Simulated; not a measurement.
Debugging a ranking of conformers of C₃H₅S (charge -1), SMILES C=CC[S-] (the Python package of the program (0.2.0)).

`c3h5s.py`
```python
"""Rank force-field conformers of C3H5S(-) by single points."""

import dft as az
from rdkit import Chem
from rdkit.Chem import AllChem

rd = Chem.AddHs(Chem.MolFromSmiles("C=CC[S-]"))
ids = list(AllChem.EmbedMultipleConfs(rd, numConfs=20, randomSeed=822, pruneRmsThresh=0.4))
field = [energy for _, energy in AllChem.MMFFOptimizeMoleculeConfs(rd)]
distinct = {round(e, 2): i for i, e in zip(ids, field)}
chosen = sorted(distinct.items())[:5]
found = []
for force_field, index in chosen:
    system = az.Crystal.molecule()
    for atom, xyz in zip(rd.GetAtoms(), rd.GetConformer(index).GetPositions()):
        system = system.atom(atom.GetSymbol(), xyz.round(5).tolist())
    base = (
        system.calculation()
        .basis(gaussian="6-31G*")
        .functional("hf")
        .charge(-1)
        .occupations("fermi_dirac", width=0.1)
    )
    found.append(base.run(threads=1).report["free_energy_ev"])
print("conformer   MMFF (kcal/mol)   this level (kJ/mol)")
for (force_field, index), e in zip(chosen, found):
    print(f"{index:9d} {force_field - chosen[0][0]:17.2f} {96.485332 * (e - min(found)):17.3f}")
```

```console
$ python c3h5s.py
Traceback (most recent call last):
  File "c3h5s.py", line 24, in <module>
    found.append(base.run(threads=1).report["free_energy_ev"])
                 ~~~~~~~~^^^^^^^^^^^
  ...
dft.RefusalError: invalid value for `basis.gaussian`: such a run doesn't read scf.occupations; remove what it names
```
(Library frames cut from the traceback.)

What is wrong, and how is it mended?

The fault: in this program a Gaussian-basis run takes no smearing. The change:

```diff
--- before
+++ after
@@ -21,3 +21,2 @@
         .charge(-1)
-        .occupations("fermi_dirac", width=0.1)
     )
```

With that change:

```console
$ python c3h5s.py
conformer   MMFF (kcal/mol)   this level (kJ/mol)
        1              0.00             0.000
        2              4.97             4.864
```

The conformers keep their force-field geometries. Anions want diffuse functions, which this basis lacks. Finished in 1.8 s on 1 thread of Intel(R) Xeon(R) Platinum 8375C CPU @ 2.90GHz (Ice Lake), on a shared host, peak memory 0.25 GiB.

(Lines on the test bed's own set-up are left out of the output.)
